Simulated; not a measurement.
Input (B2GP-PLYP/def2-TZVPD):

Input:
```yaml
crystal:
  periodic: [false, false, false]
  atoms:
    - {symbol: C, position_ang: [0.00329743, -0.68959053, 0.83425245]}
    - {symbol: C, position_ang: [-0.00671643, 0.63296015, 0.90078215]}
    - {symbol: C, position_ang: [0.00781639, -0.84964659, -0.66746692]}
    - {symbol: C, position_ang: [-0.00399140, 0.72131498, -0.62771037]}
    - {symbol: H, position_ang: [-0.01400541, 1.37887752, 1.67955288]}
    - {symbol: H, position_ang: [-0.87973595, -1.30934951, -1.10071269]}
    - {symbol: H, position_ang: [0.90403817, -1.29604212, -1.09676329]}
    - {symbol: H, position_ang: [0.89064925, 1.17483501, -1.05862435]}
    - {symbol: H, position_ang: [-0.90338201, 1.16145109, -1.06259646]}
basis:
  gaussian:
    orbitals: def2-TZVPD
hamiltonian:
  xc: {name: B2GP-PLYP}
magnetization: {spin_polarized: true, initial_magnetization: 1}
correlation: {electrons: outside_noble_gas}
```

End of the output:

```
WARN dft: RAYON_NUM_THREADS=4 ignored (pool sized by the plan → 4); use --threads N
Functional definition: B2GP-PLYP
integrals: 0.34 GiB planned
1314 factors; integrals over basis functions are off by at most 1.3e-3 eV
mean field: 1.36 GiB planned
mean field evaluation 1: about -4211.1734 eV, gradient 2.8e1 eV
mean field evaluation 2: about -4211.2213 eV, gradient 2.8e1 eV
mean field evaluation 4: about -4215.0433 eV, gradient 2.6e0 eV
mean field evaluation 8: about -4215.1127 eV, gradient 3.3e-1 eV
mean field evaluation 16: about -4215.1221 eV, gradient 3.9e-3 eV
mean field -4215.12206989 eV, -154.9028789559 hartree, gradient 2.5e-6 eV, S^2 0.783738; 0 other end points of the search recorded, 0 dependent functions left out
4 core orbitals not correlated
reference -4215.12218841 eV, -154.9028833115 hartree; 11, 10 occupied and 178, 179 virtual orbitals, 1314 factors
second order -19.28558790 eV of doubles, -0.00000000 eV of singles
Total energy: -4222.06500005 eV, -155.1580269334 hartree
```
